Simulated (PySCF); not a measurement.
# NEVPT2(8,6)/6-31G run of H2O (SMILES O)

Aim: the energy change on altering one bond length of H2O at NEVPT2(8,6)/6-31G, from 2 runs. 

Program for the calculation: PySCF 2.14.0.

### 1 The structure to begin with

H2O has 3 atoms, charge 0, and is taken as a singlet. As SMILES, `O`. Geometry: relaxed at PBE0-D4/def2-TZVP.

Bond lengths: O1–H2 0.960 Å, O1–H3 0.960 Å. Angles: H2–O1–H3 105.1°.

### 2 A single-point energy at NEVPT2(8,6)/6-31G

Contents of input.py:

```python
import numpy
from pyscf import gto, scf, mp, mcscf, mrpt

system = gto.M(
    atom='''
O     -0.572020     0.378323    -0.265695
H      0.881557     1.036326     0.595831
H     -0.309537    -1.414649    -0.330135
''',
    verbose=3,
    charge=0,
    basis='6-31g',
    unit='bohr',
    max_memory=1860,
    spin=0,
)

myscf = system.RHF()
myscf.conv_tol = 1e-10
myscf.kernel()
if not myscf.converged:
    myscf = myscf.newton().run(myscf.mo_coeff, myscf.mo_occ)

pt = mp.MP2(scf.addons.convert_to_uhf(myscf)).run()
noons, natorbs = mcscf.addons.make_natural_orbitals(pt)
print('natural occupations', numpy.round(noons[:40], 4))
cas = mcscf.CASSCF(myscf, 6, 8)
cas.fix_spin_(ss=0.0)
cas.natorb = True
cas.kernel(natorbs)
e_pt2 = mrpt.NEVPT(cas).kernel()
etot = cas.e_tot + e_pt2
print('E(%s) = %.9f' % ('NEVPT2', etot))
```

On the command line:

```sh
$ OMP_NUM_THREADS=1 python input.py
```

What it wrote:

```text
converged SCF energy = -75.9841486441232
E(UMP2) = -76.1131236820949  E_corr = -0.128975037971722
E(SCS-UMP2) = -76.1127516459277  E_corr = -0.128603001804518
natural occupations [2.0000e+00 1.9901e+00 1.9819e+00 1.9772e+00 1.9751e+00 2.2400e-02
 2.1000e-02 1.7400e-02 1.0100e-02 2.3000e-03 1.8000e-03 4.0000e-04
 3.0000e-04]
CASSCF energy = -76.0394793263517
CASCI E = -76.0394793263517  E(CI) = -24.0401976624284  S^2 = 0.0000000
Sr    (-1)',   E = -0.04038510381238
Si    (+1)',   E = -0.00002889411677
Sijrs (0)  ,   E = -0.00013189157301
Sijr  (+1) ,   E = -0.00006962858104
Srsi  (-1) ,   E = -0.00029645705143
Srs   (-2) ,   E = -0.02902369724389
Sij   (+2) ,   E = -0.00008180324839
Sir   (0)' ,   E = -0.00038660774783
Nevpt2 Energy = -0.070404083374737
E(NEVPT2) = -76.109883410
```

It took 1.3 s on 1 thread of Intel Xeon Platinum 8375C at 2.90GHz (Ice Lake), shared host; peak memory 0.12 GiB.

### 3 The distorted shape at the same level

Contents of calc.py:

```python
import numpy
from pyscf import gto, scf, mp, mcscf, mrpt

system = gto.Mole()
system.atom = '''
O     -0.886988     2.529810    -0.188372
H      0.566589     3.187813     0.673154
H     -0.309537    -1.414649    -0.330135
'''
system.basis = '6-31g'
system.max_memory = 1860
system.charge = 0
system.verbose = 3
system.unit = 'bohr'
system.build()

hf = scf.RHF(system)
hf.conv_tol = 1e-10
hf.kernel()
if not hf.converged:
    hf = hf.newton().run(hf.mo_coeff, hf.mo_occ)

pt = mp.MP2(scf.addons.convert_to_uhf(hf)).run()
noons, natorbs = mcscf.addons.make_natural_orbitals(pt)
print('natural occupations', numpy.round(noons[:40], 4))
cas = mcscf.CASSCF(hf, 6, 8)
cas.fix_spin_(ss=0.0)
cas.natorb = True
cas.kernel(natorbs)
e_pt2 = mrpt.NEVPT(cas).kernel()
e_final = cas.e_tot + e_pt2
print('E(%s) = %.9f' % ('NEVPT2', e_final))
```

On the command line:

```sh
$ OMP_NUM_THREADS=1 python calc.py
```

What it wrote:

```text
converged SCF energy = -75.7466587233131
E(UMP2) = -75.9360717282236  E_corr = -0.189413004910524
E(SCS-UMP2) = -75.9418299401654  E_corr = -0.195171216852325
natural occupations [2.0000e+00 1.9877e+00 1.9778e+00 1.9695e+00 1.8257e+00 1.7140e-01
 2.7900e-02 2.1000e-02 1.0400e-02 5.4000e-03 2.1000e-03 6.0000e-04
 5.0000e-04]
CASSCF energy = -75.9013910175729
CASCI E = -75.9013910175729  E(CI) = -21.8683741423441  S^2 = 0.0000000
Sr    (-1)',   E = -0.02770967030215
Si    (+1)',   E = -0.00000997308381
Sijrs (0)  ,   E = -0.00016496658888
Sijr  (+1) ,   E = -0.00007345886819
Srsi  (-1) ,   E = -0.00036763475139
Srs   (-2) ,   E = -0.03415133630020
Sij   (+2) ,   E = -0.00003515313683
Sir   (0)' ,   E = -0.00031294334174
Nevpt2 Energy = -0.062825136373205
E(NEVPT2) = -75.964216154
```

It took 0.97 s on 1 thread of Intel Xeon Platinum 8375C at 2.90GHz (Ice Lake), shared host; peak memory 0.12 GiB.

### 4 Outcome


| quantity | value |
| --- | --- |
| first shape: total energy | -76.10988 Eh |
| first shape: dipole moment (Hartree–Fock density) | 2.62 D |
| first shape: HOMO energy (Hartree–Fock orbitals) | -13.63 eV |
| first shape: LUMO energy (Hartree–Fock orbitals) | 5.53 eV |
| first shape: HOMO–LUMO gap (Hartree–Fock orbitals) | 19.17 eV |
| distorted shape: total energy | -75.96422 Eh |
| distorted shape: dipole moment (Hartree–Fock density) | 2.44 D |
| distorted shape: HOMO energy (Hartree–Fock orbitals) | -10.99 eV |
| distorted shape: LUMO energy (Hartree–Fock orbitals) | -1.06 eV |
| distorted shape: HOMO–LUMO gap (Hartree–Fock orbitals) | 9.93 eV |
| energy change with the O1–H3 bond stretched from 0.960 to 2.111 Å | 3.964 eV |

In words: With the O1–H3 bond stretched from 0.960 to 2.111 Å the energy rises by 3.96 eV (382 kJ/mol). The first shape isn't relaxed at this level, so the change isn't measured from a minimum. 
